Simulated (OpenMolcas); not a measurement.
**quartet BH2O: levels of theory compared**

Wanted: a comparison of 6 runs (UHF/STO-3G, UHF/def2-TZVPPD, UB3LYP/6-31G*, U-revPBE/def2-TZVPPD, UBLYP/def2-TZVPPD, UPBE/def2-TZVPPD) of quartet BH2O. 

The calculation is run with OpenMolcas 26.06.

## 1. The structure to begin with

The species is BH2O (4 atoms), meant as a quartet with charge 0. SMILES of the parent species: `B[O]`. Geometry: relaxed at PBE0-D4/def2-TZVP. That shape belongs to the parent species and isn't relaxed for this state.

Bond lengths: B1–O2 1.281 Å, B1–H3 1.211 Å, B1–H4 1.211 Å. Angles: O2–B1–H3 119.9°, O2–B1–H4 119.9°, H3–B1–H4 120.2°.

## 2. The energy at UHF/STO-3G (run 1)

job.inp

```
>>> EXPORT MOLCAS_PRINT=2

&GATEWAY
  BasLib=$CurrDir
  Coord
  4
  angstrom
  B       -0.001100      -0.010300      -0.015100
  O        1.025300      -0.340800       0.676900
  H       -1.052600      -0.587700       0.151600
  H        0.083900       0.878500      -0.833600
  Basis=STO-3G
  Group=NoSym

&SEWARD

&SCF
  UHF
  Spin=4
  Thresholds=1e-10 1e-07 1e-07 1e-05
  PrOrbitals=1
```

The basis set STO-3G is read from a file made from the Basis Set Exchange's data (not shown).

Launch:

```bash
export MOLCAS_MEM=1860
pymolcas job.inp > job.log
```

Output:

```text
--- Start Module: gateway ---
[...]
--- Stop Module: gateway /rc=_RC_ALL_IS_WELL_ ---
--- Start Module: seward ---
[...]
      Basis functions           12
--- Stop Module: seward /rc=_RC_ALL_IS_WELL_ ---
--- Start Module: scf ---
[...]
       Convergence after  17 Iterations
[...]
::    Total SCF energy                                -99.1344565688
[...]
      Total spin, S                                     1.5017051224
[...]
      Total electronic charge=   15.000000
      Total            charge=   -0.000000
[...]
      Dipole Moment (debye):
      Origin of the operator (angstrom)=    0.5311   -0.1816    0.3437
                   X=  1.8078E+00               Y= -5.8211E-01               Z=  1.2188E+00           Total=  2.2566E+00
      Quadrupole Moment (debye*angstrom):
[...]
--- Stop Module: scf /rc=_RC_ALL_IS_WELL_ ---
[...]
```

It took 2.2 s on 1 thread of Arm Neoverse V1, shared host; peak memory 0.37 GiB.

## 3. The energy at UHF/def2-TZVPPD (run 2)

run.input

```
>>> EXPORT MOLCAS_PRINT=2

&GATEWAY
 BasLib
 $CurrDir
 Coord
 4
 bohr
 B     -0.00207870    -0.01946418    -0.02853486
 O      1.93753620    -0.64401866     1.27915561
 H     -1.98912572    -1.11059204     0.28648248
 H      0.15854802     1.66012440    -1.57527570
 Basis
 def2-TZVPPD
 Group
 NoSym

&SEWARD

&SCF
 UHF
 Spin
 4
 Thresholds
 1e-10 1e-07 1e-07 1e-05
 PrOrbitals
 1
```

The basis set def2-TZVPPD is read from a file made from the Basis Set Exchange's data (not shown).

Launch:

```bash
export MOLCAS_MEM=1860
pymolcas run.input > run.log
```

Output:

```text
--- Start Module: gateway ---
[...]
--- Stop Module: gateway /rc=_RC_ALL_IS_WELL_ ---
--- Start Module: seward ---
[...]
      Basis functions          111
--- Stop Module: seward /rc=_RC_ALL_IS_WELL_ ---
[...]
--- Start Module: scf ---
[...]
       Convergence after  21 Iterations
[...]
::    Total SCF energy                               -100.5069415815
[...]
      Total spin, S                                     1.5088790040
[...]
      Total electronic charge=   15.000000
      Total            charge=   -0.000000
[...]
      Dipole Moment (debye):
      Origin of the operator (angstrom)=    0.5311   -0.1816    0.3437
                   X=  8.4429E-01               Y= -2.7162E-01               Z=  5.6898E-01           Total=  1.0537E+00
      Quadrupole Moment (debye*angstrom):
[...]
--- Stop Module: scf /rc=_RC_ALL_IS_WELL_ ---
[...]
```

Run time: 19 s. Hardware: 1 thread of Arm Neoverse V1, shared host; peak memory 0.66 GiB.

Runs 3 to 5 aren't shown in full; the table further down has their settings and results.

## 4. A single-point energy at UPBE/def2-TZVPPD (run 6)

test.inp

```
* BH2O Kohn-Sham DFT
&GATEWAY
BasLib
$CurrDir
Coord
4
bohr
B     -0.00207870    -0.01946418    -0.02853486
O      1.93753620    -0.64401866     1.27915561
H     -1.98912572    -1.11059204     0.28648248
H      0.15854802     1.66012440    -1.57527570
Basis
def2-TZVPPD
Group
NoSym
&SEWARD
GridInput
Grid=UltraFine
End of Grid
&SCF
UHF
Spin
4
KSDFT
PBE
Thresholds
1e-10 1e-07 1e-07 1e-05
PrOrbitals
1 1
```

The basis set def2-TZVPPD is read from a file made from the Basis Set Exchange's data (not shown).

Launch:

```bash
export MOLCAS_MEM=1860
pymolcas test.inp > test.log
```

Output:

```text
--- Start Module: gateway ---
[...]
--- Stop Module: gateway /rc=_RC_ALL_IS_WELL_ ---
--- Start Module: seward ---
[...]
      Basis functions          111
--- Stop Module: seward /rc=_RC_ALL_IS_WELL_ ---
[...]
--- Start Module: scf ---
[...]
       Convergence after  20 Iterations
[...]
::    Total KS-DFT energy                            -100.9179334239
[...]
      Total spin, S                                     1.5012272317
[...]
      Total electronic charge=   15.000000
      Total            charge=   -0.000000
[...]
      Dipole Moment (debye):
      Origin of the operator (angstrom)=    0.5311   -0.1816    0.3437
                   X=  4.1063E-01               Y= -1.3207E-01               Z=  2.7670E-01           Total=  5.1247E-01
      Quadrupole Moment (debye*angstrom):
[...]
--- Stop Module: scf /rc=_RC_ALL_IS_WELL_ ---
[...]
```

It took 57 s on 1 thread of Arm Neoverse V1, shared host; peak memory 0.66 GiB.

## 5. Overview of the runs

```tsv
run	level	integration grid	energy (Eh)	dipole moment (D)	HOMO energy (eV)	⟨S²⟩	wall time
1	UHF/STO-3G	–	-99.134457	2.26	-4.19	3.757	2.2 s
2	UHF/def2-TZVPPD	–	-100.506942	1.05	-6.47	3.786	19 s
3	UB3LYP/6-31G* (spherical functions)	UltraFine	-100.993565	0.29	-3.13	3.756	12 s
4	U-revPBE/def2-TZVPPD	UltraFine	-101.014820	0.56	-2.90	3.755	57 s
5	UBLYP/def2-TZVPPD	UltraFine	-101.019661	0.51	-2.71	3.755	57 s
6	UPBE/def2-TZVPPD	UltraFine	-100.917933	0.51	-2.94	3.755	57 s
```

## 6. What came out

```
                                 quantity          value
                      run 6: total energy  -100.91793 Eh
                     run 6: dipole moment         0.51 D
run 6: HOMO energy (highest over α and β)       -2.94 eV
                              run 6: ⟨S²⟩          3.755
```

What this shows: The dipole moment (its size) runs from 0.29 D (UB3LYP/6-31G*) to 2.26 D (UHF/STO-3G). The two ends differ in method and basis. Totals of different functionals can't be ranked against each other. In run 1 the basis is minimal, so the values are rough. All runs together took 3.4 min, the longest 57 s.
